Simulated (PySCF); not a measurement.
C2H6S, charge -1, doublet, at the geometry of the source list (a state made from the parent by changing its charge; the spin is typed, not shown lowest) (in this run its highest filled SCF level lies above zero, so its values depend strongly on the basis, on diffuse functions most of all); PySCF with M062X/6-31G, TDA.

A correct input:

Input for PySCF:
```python
from pyscf import gto, scf, dft, tdscf

mol = gto.Mole()
mol.atom = '''
    C    -0.797100    0.526900    0.049400
    C     0.101300   -0.677700   -0.152000
    S     1.711400   -0.490500    0.694300
    H    -1.758300    0.354000   -0.430300
    H    -0.348300    1.418700   -0.383600
    H    -0.962800    0.703500    1.109800
    H    -0.336500   -1.573500    0.288600
    H     0.298300   -0.861800   -1.208100
    H     2.092100    0.600400    0.031900
'''
mol.basis = '6-31g'
mol.charge = -1
mol.spin = 1
mol.verbose = 4
mol.build()

mf = dft.UKS(mol)
mf.xc = 'm062x'
mf.kernel()
td = mf.TDA()
td.nstates = 5
td.kernel()
td.analyze()
```

It converges to -477.74905 Eh.

Edit:
```diff
 td.nstates = 5
+td.max_cycle = 1
 td.kernel()
```

Task: Predict the outcome of the edited job.

Result: td.max_cycle is too small. The run doesn't converge: `TD-SCF states [0, 1, 2, 3, 4] not converged.`.

Edit:
```diff
 '''
-mol.basis = '6-31g'
+mol.basis = 'sto-3g'
 mol.charge = -1
```

Task: What does the program do after this edit?

Result: A minimal basis was used for excited states. The run ends without an error and gives excitation energies of 1.79, 3.62, 4.38, 4.81, 5.87 eV, where the correct input gives 1.18, 1.95, 2.62, 2.71, 3.45 eV.

Edit:
```diff
 td = mf.TDA()
-td.nstates = 5
+td.nstate = 5
 td.kernel()
```

Task: Predict the outcome of the edited job.

Result: td.nstate is no attribute, so the default of three states ran. The run ends without an error and gives excitation energies of 1.18, 1.95, 2.62 eV, where the correct input gives 1.18, 1.95, 2.62, 2.71, 3.45 eV.
